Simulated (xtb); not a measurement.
C₂H₄O, charge +2, singlet, at a GFN2-xTB geometry of the parent state (a state made from the parent by changing its charge); GFN2-xTB (xtb).

xtb was given this input:
```
$ xtb mol.xyz --gfn 2 --chrg 2 --uhf 0 --json

# file mol.xyz
7

O      1.20672607     0.36644457     0.00642545
C      0.01248163     0.45228741     0.00327029
H     -0.48852236     1.44192608     0.00875885
C     -0.94393043    -0.69704107    -0.00795782
H     -0.41035964    -1.64366932    -0.01303637
H     -1.58588919    -0.63692185     0.86908767
H     -1.58034451    -0.62436951    -0.88808855
```

Output, abridged:

```
   ID    Z sym.   atoms
    1    8 O      1
    2    6 C      2, 4
    3    1 H      3, 5-7

           -------------------------------------------------
          |                Calculation Setup                |
           -------------------------------------------------

           -------------------------------------------------
          |                 G F N 2 - x T B                 |
           -------------------------------------------------

          ...................................................
          :                      SETUP                      :
          :.................................................:
          :  # basis functions                  16          :
          :  # atomic orbitals                  16          :
          :  # shells                           10          :
          :  # electrons                        16          :
          :  max. iterations                   250          :
          :  Hamiltonian                  GFN2-xTB          :
          :  restarted?                      false          :
          :  GBSA solvation                  false          :
          :  PC potential                    false          :
          :  electronic temp.          300.0000000     K    :
          :  accuracy                    1.0000000          :
          :  -> integral cutoff          0.2500000E+02      :
          :  -> integral neglect         0.1000000E-07      :
          :  -> SCF convergence          0.1000000E-05 Eh   :
          :  -> wf. convergence          0.1000000E-03 e    :
          :  Broyden damping             0.4000000          :
          :  net charge                          2          :
          :  unpaired electrons                  0          :
          ...................................................

 iter      E             dE          RMSdq      gap      omega  full diag
   1     -8.9616064 -0.896161E+01  0.615E+00    2.12       0.0  T
   2     -8.6086526  0.352954E+00  0.847E+00    0.64       1.0  T
   3     -9.0541911 -0.445538E+00  0.347E+00    1.30       1.0  T
   4     -9.0704808 -0.162897E-01  0.206E+00    0.74       1.0  T
   5     -9.0839857 -0.135049E-01  0.941E-01    0.67       1.0  T
   6     -9.0865432 -0.255751E-02  0.406E-01    0.56       1.0  T
   7     -9.0866896 -0.146409E-03  0.906E-02    0.50       1.0  T
   8     -9.0867177 -0.280884E-04  0.440E-02    0.51       1.0  T
   9     -9.0867206 -0.283001E-05  0.143E-02    0.51       2.6  T
  10     -9.0867198  0.756835E-06  0.208E-02    0.51       1.8  T
  11     -9.0867210 -0.119646E-05  0.163E-02    0.51       2.3  T
  12     -9.0867215 -0.520934E-06  0.365E-03    0.51      10.3  T
  13     -9.0867216 -0.451037E-07  0.130E-03    0.51      29.0  T
  14     -9.0867216 -0.519370E-08  0.153E-04    0.51     247.4  T
  15     -9.0867216 -0.696296E-10  0.109E-04    0.51     347.8  T

   *** convergence criteria satisfied after 15 iterations ***

         :::::::::::::::::::::::::::::::::::::::::::::::::::::
         ::                     SUMMARY                     ::
         :::::::::::::::::::::::::::::::::::::::::::::::::::::
         :: total energy              -8.963647006959 Eh    ::
         :: gradient norm              0.193345470599 Eh/a0 ::
         :: HOMO-LUMO gap              0.511076532967 eV    ::
         ::.................................................::
         :: SCC energy                -9.086721425732 Eh    ::
         :: -> isotropic ES            0.516510227078 Eh    ::
         :: -> anisotropic ES         -0.035177364609 Eh    ::
         :: -> anisotropic XC          0.006103769281 Eh    ::
         :: -> dispersion             -0.001132075976 Eh    ::
         :: repulsion energy           0.123074418773 Eh    ::
         :: add. restraining           0.000000000000 Eh    ::
         :: total charge               2.000000000000 e     ::
         :::::::::::::::::::::::::::::::::::::::::::::::::::::

           -------------------------------------------------
          |                Property Printout                |
           -------------------------------------------------

    * Orbital Energies and Occupations

         #    Occupation            Energy/Eh            Energy/eV
      -------------------------------------------------------------
         1        2.0000           -1.3242632             -36.0350
         2        2.0000           -1.2135120             -33.0213
         3        2.0000           -1.1727909             -31.9133
         4        2.0000           -1.1436695             -31.1208
         5        2.0000           -1.1170323             -30.3960
         6        2.0000           -1.0700529             -29.1176
         7        2.0000           -1.0017872             -27.2600
         8        1.9999           -0.9948186             -27.0704 (HOMO)
         9        0.0001           -0.9760369             -26.5593 (LUMO)
        10                         -0.8374604             -22.7885
        11                         -0.4401298             -11.9765
        12                         -0.3533980              -9.6164
        13                         -0.3149749              -8.5709
        14                         -0.2712784              -7.3819
        15                         -0.2590616              -7.0494
        16                          0.0465116               1.2656
      -------------------------------------------------------------
                  HL-Gap            0.0187817 Eh            0.5111 eV
             Fermi-level           -0.9854274 Eh          -26.8148 eV

     #   Z          covCN         q      C6AA      α(0)
     1   8 O        0.856     0.298    11.663     4.579
     2   6 C        2.755     0.276    22.338     7.740
     3   1 H        0.922     0.513     0.317     0.881
     4   6 C        3.752    -0.100    22.475     6.761
     5   1 H        0.925     0.381     0.511     1.118
     6   1 H        0.925     0.316     0.663     1.273
     7   1 H        0.925     0.316     0.663     1.273

 Mol. C6AA /au·bohr⁶  :        247.852077
 Mol. C8AA /au·bohr⁸  :       5799.605123
 Mol. α(0) /au        :         23.623374

Wiberg/Mayer (AO) data.
largest (>0.10) Wiberg bond orders for each atom

 ---------------------------------------------------------------------------
     #   Z sym  total        # sym  WBO       # sym  WBO       # sym  WBO
 ---------------------------------------------------------------------------
     1   8 O    2.807 --     2 C    2.217     4 C    0.293     5 H    0.123
     2   6 C    3.887 --     1 O    2.217     4 C    1.028     3 H    0.524
     3   1 H    0.737 --     2 C    0.524
     4   6 C    3.726 --     2 C    1.028     7 H    0.819     6 H    0.819
                             5 H    0.669     1 O    0.293
     5   1 H    0.854 --     4 C    0.669     1 O    0.123
     6   1 H    0.900 --     4 C    0.819
     7   1 H    0.900 --     4 C    0.819
 ---------------------------------------------------------------------------

Topologies differ in total number of bonds
Writing topology from bond orders to xtbtopo.mol

molecular dipole:
                 x           y           z       tot (Debye)
 q only:       -1.796       0.034      -0.005
   full:       -1.818       0.213      -0.004       4.652
molecular quadrupole (traceless):
                xx          xy          yy          xz          yz          zz
 q only:        2.405       3.184       3.908       0.050       0.083      -6.313
  q+dip:        1.180       2.165       5.313       0.040       0.091      -6.492
   full:        0.283       2.456       5.612       0.037       0.090      -5.894

           -------------------------------------------------
          | TOTAL ENERGY               -8.963647006959 Eh   |
          | GRADIENT NORM               0.193345470599 Eh/α |
          | HOMO-LUMO GAP               0.511076532967 eV   |
           -------------------------------------------------

normal termination of xtb
```
